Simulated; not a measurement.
The input, for the program:

```yaml
crystal:
  periodic: [false, false, false]
  atoms:
    - {symbol: Sn, position_ang: [0.000000, 0.000000, 0.000000]}
    - {symbol: H, position_ang: [0.000000, 0.000000, 3.999000]}
basis:
  gaussian: {orbitals: def2-SVPD, fitting: {mean_field: def2-universal-jkfit}}
total_charge: -1
correlation: {active_space: {window: {electrons: 2, orbitals: 2}, states: [{multiplicity: 1, irrep: Sigma, weights: [1]}]}}
```

```sh
$ dft run in.yaml --threads 1 --pin off --events-out ev --progress --plain --max-ram 2393MiB
```

One thing in this input was set wrong on purpose, beside settings that are merely unusual. What is the gravest fault, and what does the program do?

Irrep not in the group. How the run ends: stopped by an error.
```
236 factors; integrals over basis functions are off by at most 6.5e-1 eV
mean field evaluation 1: about -5815.7338 eV, gradient 1.3e1 eV
mean field evaluation 2: about -5816.9536 eV, gradient 4.6e0 eV
mean field evaluation 4: about -5817.0148 eV, gradient 2.4e-1 eV
mean field evaluation 8: about -5817.0152 eV, gradient 2.7e-1 eV
mean field evaluation 16: about -5816.0285 eV, gradient 9.2e-1 eV
mean field evaluation 32: about -5815.9101 eV, gradient 6.9e-1 eV
mean field -5817.01550910 eV, -213.7713770446 hartree, gradient 8.5e-7 eV, S^2 0.000000; 7 other end points of the search recorded, 0 dependent functions left out
reference -5817.01550910 eV, -213.7713770446 hartree; 12, 12 occupied and 28, 28 virtual orbitals, 236 factors
Error: the irrep Sigma is not accepted for these orbitals, which take A1, B1, B2, A2, or 1 to 4
```

Timing: a run of the calculation behind this (2 atoms in its input) lasted 0.42 s of wall time on one thread of Arm Neoverse N1. The host was shared with other jobs. The program was a development build.
